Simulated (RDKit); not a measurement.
# CH2ClN (SMILES [H]/N=C/Cl) at 3 levels

Aim: a comparison of 3 runs (MMFF94, UFF, extended Hückel) of CH2ClN. Input form: a Python script.

The calculation is run with RDKit 2026.09.1.

2 further runs of the same task are left out: 2 set aside as unsound or not needed.

## Step 1: The system as given

CH2ClN: 5 atoms, total charge 0, spin state singlet. SMILES: `[H]/N=C/Cl`. The coordinates come from a PBE0-D4/def2-TZVP relaxation.

Bond lengths: N1–C2 1.247 Å, C2–Cl3 1.729 Å, N1–H4 1.019 Å, C2–H5 1.091 Å. Angles: N1–C2–Cl3 121.0°, N1–C2–H5 128.0°, Cl3–C2–H5 111.0°, C2–N1–H4 110.5°.

## Step 2: A single-point energy at MMFF94 (run 1)

The input, mol.sdf:

```

     RDKit          3D

  5  4  0  0  0  0  0  0  0  0999 V2000
   -0.7548   -0.5884   -0.2722 N   0  0  0  0  0  0  0  0  0  0  0  0
    0.2409    0.0662    0.0966 C   0  0  0  0  0  0  0  0  0  0  0  0
    1.5131   -0.6803    0.9990 Cl  0  0  0  0  0  0  0  0  0  0  0  0
   -1.4006    0.0064   -0.7892 H   0  0  0  0  0  0  0  0  0  0  0  0
    0.4513    1.1226   -0.0756 H   0  0  0  0  0  0  0  0  0  0  0  0
  2  1  2  0
  3  2  1  0
  4  1  1  0
  5  2  1  0
M  END
$$$$
```

The input, run.py:

```python
# MMFF94 energy with RDKit
import json
import numpy as np
from rdkit import Chem
from rdkit.Chem import AllChem

molecule = Chem.MolFromMolFile("mol.sdf", removeHs=False)
symbols = [a.GetSymbol() for a in molecule.GetAtoms()]
start = molecule.GetConformer().GetPositions().copy()

props = AllChem.MMFFGetMoleculeProperties(molecule, mmffVariant="MMFF94")
ff = AllChem.MMFFGetMoleculeForceField(molecule, props)
e = ff.CalcEnergy()
g = np.array(ff.CalcGrad()).reshape(-1, 3)
print(f"MMFF94 energy {e:.5f} kcal/mol, gradient norm {np.linalg.norm(g):.4f} kcal/mol/angstrom")
print("atom  type  charge   gradient")
for i, a in enumerate(symbols):
    print(f"{a:<2}{i + 1:<3} {props.GetMMFFAtomType(i):4d} {props.GetMMFFPartialCharge(i):8.4f}  " + " ".join(f"{c:9.4f}" for c in g[i]))
names = ["Bond", "Angle", "StretchBend", "Oop", "Torsion", "VdW", "Ele"]
terms = []
for name in names:
    for other in names:
        getattr(props, f"SetMMFF{other}Term")(other == name)
    terms.append(AllChem.MMFFGetMoleculeForceField(molecule, props).CalcEnergy())
    print(f"{name:<12} {terms[-1]:11.5f} kcal/mol")
json.dump(dict(symbols=symbols, start=start.tolist(), energy=e, gradient=g.tolist(), charges_other=[props.GetMMFFPartialCharge(i) for i in range(len(symbols))], atom_types=[str(props.GetMMFFAtomType(i)) for i in range(len(symbols))], energy_term_names=names, energy_terms=terms), open("results.json", "w"))
```

Command:

```
$ python run.py
```

Log:

```text
MMFF94 energy -0.83849 kcal/mol, gradient norm 89.6701 kcal/mol/angstrom
atom  type  charge   gradient
N 1      9  -0.8500    38.2631   30.1202   12.8259
C 2      3   0.5990   -61.4381  -24.1125  -27.1879
Cl3     12  -0.2090     9.4159    5.3478    3.7131
H 4     27   0.4000     3.4462   -2.2620    2.5037
H 5      5   0.0600    10.3129   -9.0935    8.1451
Bond             1.54275 kcal/mol
Angle            1.67889 kcal/mol
StretchBend     -0.81992 kcal/mol
Oop              0.00000 kcal/mol
Torsion          0.00000 kcal/mol
VdW              0.07778 kcal/mol
Ele             -3.31798 kcal/mol
```

It took 0.16 s on 1 thread of Arm Neoverse V2, shared host.

## Step 3: The energy at UFF (run 2)

mol.sdf is that of step 2.

The input, run.py:

```python
import json
import numpy as np
from rdkit import Chem
from rdkit.Chem import AllChem

mol = Chem.MolFromMolFile("mol.sdf", removeHs=False)
symbols = [a.GetSymbol() for a in mol.GetAtoms()]
start = mol.GetConformer().GetPositions().copy()

ff = AllChem.UFFGetMoleculeForceField(mol)
e = ff.CalcEnergy()
g = np.array(ff.CalcGrad()).reshape(-1, 3)
print(f"UFF energy {e:.5f} kcal/mol, gradient norm {np.linalg.norm(g):.4f} kcal/mol/angstrom")
json.dump(dict(symbols=symbols, start=start.tolist(), energy=e, gradient=g.tolist()), open("results.json", "w"))
```

Command:

```
$ python run.py
```

Log:

```text
UFF energy 6.41623 kcal/mol, gradient norm 109.9059 kcal/mol/angstrom
```

It took 0.16 s on 1 thread of Arm Neoverse V2, shared host.

## Step 4: Energy and one-electron properties at extended Hückel (run 3)

The input, mol.xyz:

```xyz
5

N     -0.754800    -0.588400    -0.272200
C      0.240900     0.066200     0.096600
Cl     1.513100    -0.680300     0.999000
H     -1.400600     0.006400    -0.789200
H      0.451300     1.122600    -0.075600
```

The input, run.py:

```python
import json
import numpy as np
from rdkit import Chem
from rdkit.Chem import AllChem
from rdkit.Chem import rdDetermineBonds
from rdkit.Chem import rdEHTTools

molecule = Chem.MolFromXYZFile("mol.xyz")
symbols = [a.GetSymbol() for a in molecule.GetAtoms()]
start = molecule.GetConformer().GetPositions().copy()

ok, res = rdEHTTools.RunMol(molecule, keepOverlapAndHamiltonianMatrices=True)
if not ok:
    raise RuntimeError("the extended Hueckel run failed")
eps = np.array(res.GetOrbitalEnergies())
nel = res.numElectrons
homo = (nel + 1) // 2 - 1
print(f"{res.numOrbitals} orbitals, {nel} valence electrons, sum of one-electron energies {res.totalEnergy:.4f} eV")
for i in range(max(0, homo - 8), min(len(eps), homo + 6)):
    print(f"{i + 1:4d} {eps[i]:10.4f} eV", "(HOMO)" if i == homo else "(LUMO)" if i == homo + 1 else "")
q = np.array(res.GetAtomicCharges())
print("Mulliken charges:", " ".join(f"{a}{i + 1}={c:+.3f}" for i, (a, c) in enumerate(zip(symbols, q))))
op = res.GetReducedOverlapPopulationMatrix()
pairs = [(k, i, op[i * (i + 1) // 2 + k]) for i in range(len(symbols)) for k in range(i) if abs(op[i * (i + 1) // 2 + k]) > 0.1]
print("reduced overlap populations above 0.1")
for k, i, p in pairs:
    print(f"  {symbols[k]}{k + 1}-{symbols[i]}{i + 1} {p:7.3f}")
json.dump(dict(symbols=symbols, start=start.tolist(), energy=res.totalEnergy * 23.060548, homo=eps[homo], lumo=eps[homo + 1] if homo + 1 < len(eps) else None, orbital_energies=eps.round(4).tolist(), charges_mulliken=q.tolist(), bond_orders=[[k + 1, i + 1, round(p, 4)] for k, i, p in pairs], nel=nel), open("results.json", "w"))
```

Command:

```
$ python run.py
```

Log:

```text
14 orbitals, 18 valence electrons, sum of one-electron energies -329.2267 eV
   1   -30.5188 eV
   2   -26.9272 eV
   3   -20.0786 eV
   4   -16.6887 eV
   5   -15.2558 eV
   6   -14.7434 eV
   7   -13.6427 eV
   8   -13.5852 eV
   9   -13.1728 eV (HOMO)
  10    -8.1030 eV (LUMO)
  11     3.8177 eV
  12     8.6088 eV
  13    17.5048 eV
  14    46.1607 eV
Mulliken charges: N1=-1.001 C2=+0.766 Cl3=-0.030 H4=+0.263 H5=+0.002
reduced overlap populations above 0.1
  N1-C2   1.138
  N1-Cl3  -0.115
  C2-Cl3   0.822
  N1-H4   0.707
  C2-H5   0.782
  Cl3-H5  -0.103
```

Run time: 0.16 s. Hardware: 1 thread of Arm Neoverse V2, shared host.

Atomic charges (e):

| atom | Mulliken |
| --- | --- |
| N1 | -1.001 |
| C2 | +0.766 |
| Cl3 | -0.030 |
| H4 | +0.263 |
| H5 | +0.002 |

## Step 5: The series

| run | level | task | energy (Eh) | largest force (eV/Å) | wall time |
| --- | --- | --- | --- | --- | --- |
| 1 | MMFF94 | energy | -0.001336 | 3.095 | 0.16 s |
| 2 | UFF | energy | 0.010225 | 3.900 | 0.16 s |
| 3 | extended Hückel | properties | -12.098858 | – | 0.16 s |

## Step 6: Outcome

| quantity | value |
| --- | --- |
| run 3: sum of orbital energies | -12.09886 Eh |
| run 3: HOMO energy | -13.17 eV |
| run 3: LUMO energy | -8.10 eV |
| run 3: HOMO–LUMO gap | 5.07 eV |

In words: Force-field and semi-empirical energies have zeros of their own, so their totals don't compare. All runs together took 0.48 s, the longest 0.16 s.
